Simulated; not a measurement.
Debugging a rigid scan of one bond length of H3OPS, SMILES OPS (unnamed code's Python interface).

The script, `scan_h3ops.py`:
```python
"""Potential curve of H3OPS along one bond."""

import dft as az
import numpy as np

geometry_ang = [
    ("O", [-1.4, 0.3434, -0.5246]),
    ("P", [-0.042, 0.842, 0.1079]),
    ("S", [0.5847, -1.0798, 0.6149]),
    ("H", [-1.6822, -0.4242, -0.1009]),
    ("H", [0.7038, 1.0044, -1.1065]),
    ("H", [1.8777, -0.7499, 0.963]),
]
h3ops = az.Crystal.molecule()
for symbol, xyz in geometry_ang:
    h3ops = h3ops.atom(symbol, xyz)

symbols = [site.symbol for site in h3ops.cartesian_sites]
start = np.array([site.position_ang for site in h3ops.cartesian_sites])
axis = (start[5] - start[2]) / np.linalg.norm(start[5] - start[2])
moving = [5]
lengths, energies = [1.214, 1.269, 1.324, 1.379, 1.434, 1.489, 1.545, 1.627], []
for length in lengths:
    xyz = start.copy()
    xyz[moving] += (length - np.linalg.norm(start[5] - start[2])) * axis
    point = az.Crystal.molecule()
    for symbol, xyz in zip(symbols, xyz):
        point = point.atom(symbol, xyz.tolist())
    job = point.calculation().basis(gaussian="def2-SVP").functional("B3LYP", dispersion="d3bj")
    data = job.run(nproc=4, threads=1).report
    energies.append(data["free_energy_ev"])
    print(f"r = {length:6.3f} A  E = {energies[-1]:.5f} eV  <S^2> = {abs(data['mean_field']['state']['spin_squared']):.3f}")

# quartic fit about the minimum
fit = np.polynomial.Polynomial.fit(lengths, np.array(energies) - min(energies), 4).convert()
roots = [r.real for r in fit.deriv().roots() if abs(r.imag) < 1e-9 and fit.deriv(2)(r.real) > 0]
r_e = min(roots, key=lambda r: abs(r - lengths[int(np.argmin(energies))]))
print(f"minimum of the fit at {r_e:.4f} A, force constant {fit.deriv(2)(r_e):.2f} eV/A^2")
```

Running `python scan_h3ops.py` prints:
```text
Traceback (most recent call last):
  File "scan_h3ops.py", line 30, in <module>
    data = job.run(nproc=4, threads=1).report
           ~~~~~~~^^^^^^^^^^^^^^^^^^^^
TypeError: Calculation.run() got an unexpected keyword argument 'nproc'
```

What is wrong, and how is it mended?

The fault: run() has no such keyword. Mended:

```diff
--- before
+++ after
@@ -29,3 +29,3 @@
     job = point.calculation().basis(gaussian="def2-SVP").functional("B3LYP", dispersion="d3bj")
-    data = job.run(nproc=4, threads=1).report
+    data = job.run(threads=1).report
     energies.append(data["free_energy_ev"])
```

With that change:

```console
$ python scan_h3ops.py
r =  1.214 A  E = -22212.58150 eV  <S^2> = 0.000
r =  1.269 A  E = -22212.79628 eV  <S^2> = 0.000
r =  1.324 A  E = -22212.89101 eV  <S^2> = 0.000
r =  1.379 A  E = -22212.89494 eV  <S^2> = 0.000
r =  1.434 A  E = -22212.83080 eV  <S^2> = 0.000
r =  1.489 A  E = -22212.71621 eV  <S^2> = 0.000
r =  1.545 A  E = -22212.56185 eV  <S^2> = 0.000
r =  1.627 A  E = -22212.29008 eV  <S^2> = 0.000
minimum of the fit at 1.3536 A, force constant 25.87 eV/A^2
```

Reading the output:
- Total energies depend on the basis set; only differences at equal settings carry meaning.
- The rest of the molecule is held rigid at a force-field or estimated start geometry, and the basis set is modest; single-reference methods fail as a bond breaks.
- b3lyp holds the VWN-RPA fit, as in Gaussian; the form of ORCA and Turbomole is b3lyp5.
- The orbitals are restricted, so S² is zero by construction.
- Timing: 10 s on 1 thread of Intel(R) Xeon(R) Platinum 8488C (Sapphire Rapids), with other jobs on the host, peak memory 0.19 GiB.

(Lines on the test bed's own set-up are left out of the output.)
